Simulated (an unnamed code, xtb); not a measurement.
C3H4F2O: which of two isomers lies lower

Structure I is `C[C@H](F)C(=O)F`, a singlet and structure II is `O=C(F)CCF`, a singlet. Both are isolated molecules in the gas phase, relaxed with PBE0-D3(BJ)/def2-SVP; each stands in its lowest conformer found.

I (Å):

```xyz
10

C    -0.9351    1.2168   -1.1017
C     0.3162    1.0423   -0.2659
C     1.5228    0.7130   -1.1143
F     0.5818    2.1781    0.4369
F     1.3179   -0.4517   -1.7508
O     2.5172    1.3296   -1.2477
H    -1.1605    0.2972   -1.6578
H    -0.8025    2.0439   -1.8140
H    -1.7828    1.4531   -0.4443
H     0.1859    0.2058    0.4460
```

II (Å):

```yaml
atoms:
  - { symbol: C, position_ang: [0.7763, -2.6540, -1.5345] }
  - { symbol: C, position_ang: [1.6128, -2.0061, -0.4808] }
  - { symbol: C, position_ang: [0.7838, -1.4843, 0.6721] }
  - { symbol: F, position_ang: [1.5305, -3.1091, -2.5416] }
  - { symbol: F, position_ang: [1.6125, -0.9056, 1.5952] }
  - { symbol: O, position_ang: [-0.4004, -2.7849, -1.5473] }
  - { symbol: H, position_ang: [2.3585, -2.7383, -0.1292] }
  - { symbol: H, position_ang: [2.1922, -1.1925, -0.9479] }
  - { symbol: H, position_ang: [0.2236, -2.3042, 1.1504] }
  - { symbol: H, position_ang: [0.0546, -0.7369, 0.3195] }
```

Energies in hartree; the thermal terms are from PBE0-D3(BJ)/def2-SVP harmonic frequencies (ideal gas, rigid rotor, one conformer each, 298.15 K, 1 atm) and include the zero-point energy:

```
                              I           II
E, CCSD(T)/def2-SVP  −390.382722  −390.383393
    E, MP2/def2-SVP  −390.323472  −390.324018
  E, MP2/def2-TZVPP  −391.061467  −391.062773
  zero-point energy     0.070738     0.071363
       H(298 K) − E     0.077763     0.078416
       G(298 K) − E     0.040598     0.040642
```

Task: Correct the CCSD(T) difference for the basis set by the MP2 change, then work out ΔE, ΔE₀, ΔH and ΔG for I → II in kcal/mol (1 Eh = 627.51 kcal/mol) and the equilibrium ratio [II]/[I].

Result: 1. Differences II − I: CCSD(T) −0.000671, MP2 in the small set −0.000546, MP2 in the large set −0.001306 Eh.
2. ΔE = −0.000671 + (−0.001306 − (−0.000546)) = −0.001431 Eh = −0.90 kcal/mol.
3. ΔE₀ = ΔE + ΔZPE = −0.001431 + (+0.000625) Eh = −0.51 kcal/mol.
4. ΔH = ΔE + (+0.000653) Eh = −0.49 kcal/mol.
5. ΔG = ΔE + (+0.000044) Eh = −0.87 kcal/mol, so ΔS = (ΔH − ΔG)/T = +5.4 J/(mol K).
6. kT = 0.9442 mEh, so K = [II]/[I] = exp(−ΔG/kT) = exp(+1.47) ≈ 4.3.

The two are too close for this level to say which is favoured. An error of 1 kcal/mol in ΔG would change K by a factor of 5.4. Mirror images and further conformers aren't counted.

As drawn, both hold the same kinds of bond in the same numbers. Structure I has 1 methyl group, II 0.

Other levels gave ΔE = −3.5 (GFN2-xTB); −0.6 (HF/STO-3G, GFN2-xTB geometries); 0.0 (r2SCAN-D4/def2-SVP, GFN2-xTB geometries); −0.7 (PBE0-D3(BJ)/def2-SVP); −1.9 (HF/def2-SVP); −0.3 (MP2/def2-SVP); −0.4 (CCSD(T)/def2-SVP) kcal/mol. The correlated steps freeze 6 core orbitals. Programs: unnamed code, xtb 6.7.1.

Wall times with 10 atoms in the input: unnamed code (12 runs), 0.18 s to 2 min each. They ran on 2 threads of Intel Xeon at 2.7 GHz. Each time covers all that its run computed. The hosts were shared, so the times are rough. The unnamed code was a development build.
